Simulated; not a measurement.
Input file:

```yaml
crystal:
  periodic: [false, false, false]
  atoms:
    - {symbol: Al, position_ang: [-0.000002, -0.346742, 2.667340]}
    - {symbol: C, position_ang: [0.000007, -0.237905, 0.708999]}
    - {symbol: Ga, position_ang: [-0.000001, -0.405130, -1.283680]}
    - {symbol: H, position_ang: [-0.000004, 0.989777, -2.092660]}
basis:
  gaussian: {orbitals: 6-31G}
total_charge: 1
magnetization: {spin_polarized: true, initial_magnetization: 2}
hamiltonian: {xc: hf, pseudopotentials: {relativity: none}}
scf: {lower_state_search: light}
output: {forces: true, orbitals: {seedname: orbitals}}
```

```sh
$ dft run in.yaml --threads 1 --pin off --events-out ev --progress --plain --max-ram 2393MiB
```

Log:

```
547 factors; integrals over basis functions are off by at most 5.6e-4 eV
mean field evaluation 1: about -59935.3895 eV, gradient 3.1e1 eV
mean field evaluation 2: about -59935.4316 eV, gradient 3.1e1 eV
mean field evaluation 4: about -59942.4354 eV, gradient 3.4e0 eV
mean field evaluation 8: about -59943.3328 eV, gradient 1.8e0 eV
mean field evaluation 16: about -59943.7676 eV, gradient 4.2e-4 eV
mean field evaluation 32: about -59943.7676 eV, gradient 3.0e-5 eV
mean field evaluation 64: about -59943.4797 eV, gradient 1.2e0 eV
mean field evaluation 96: about -59942.1034 eV, gradient 5.2e-1 eV
mean field evaluation 128: about -59942.0185 eV, gradient 3.6e0 eV
mean field evaluation 160: about -59942.0597 eV, gradient 5.8e-1 eV
mean field evaluation 192: about -59938.7298 eV, gradient 1.8e1 eV
mean field evaluation 224: about -59941.5750 eV, gradient 8.5e0 eV
mean field evaluation 256: about -59943.7489 eV, gradient 4.4e-1 eV
mean field evaluation 288: about -59939.3280 eV, gradient 6.4e0 eV
mean field evaluation 320: about -59937.6808 eV, gradient 3.6e0 eV
mean field evaluation 352: about -59941.1604 eV, gradient 4.5e0 eV
mean field evaluation 384: about -59942.0848 eV, gradient 7.6e-1 eV
mean field evaluation 416: about -59942.3670 eV, gradient 2.1e-1 eV
mean field -59943.76764836 eV, -2202.8928297321 hartree, gradient 2.3e-5 eV, S^2 2.819093; 8 other end points of the search recorded, 0 dependent functions left out
the calculation of the forces begins
reference -59943.76764836 eV, -2202.8928297321 hartree; 26, 24 occupied and 27, 29 virtual orbitals, 547 factors
Total energy: -59943.76764836 eV, -2202.8928297321 hartree
Atom 0 at    -0.000002    -0.346742     2.667340 Å, force    -0.000002    -0.044834     0.906426 eV/Å
Atom 1 at     0.000007    -0.237905     0.708999 Å, force     0.000001    -0.050077    -0.590356 eV/Å
Atom 2 at    -0.000001    -0.405130    -1.283680 Å, force     0.000000     0.585148    -0.434690 eV/Å
Atom 3 at    -0.000004     0.989777    -2.092660 Å, force     0.000001    -0.490237     0.118621 eV/Å
Dipole moment:    -0.000003    -0.129271     1.462366 e Å
```

Forces (eV/Å):
```
Al   0.000 -0.045  0.906
C    0.000 -0.050 -0.590
Ga   0.000  0.585 -0.435
H    0.000 -0.490  0.119
```

Ran on 1 thread of Arm Neoverse V1, shared host: 7.5 s wall, 0.27 GiB peak host memory.
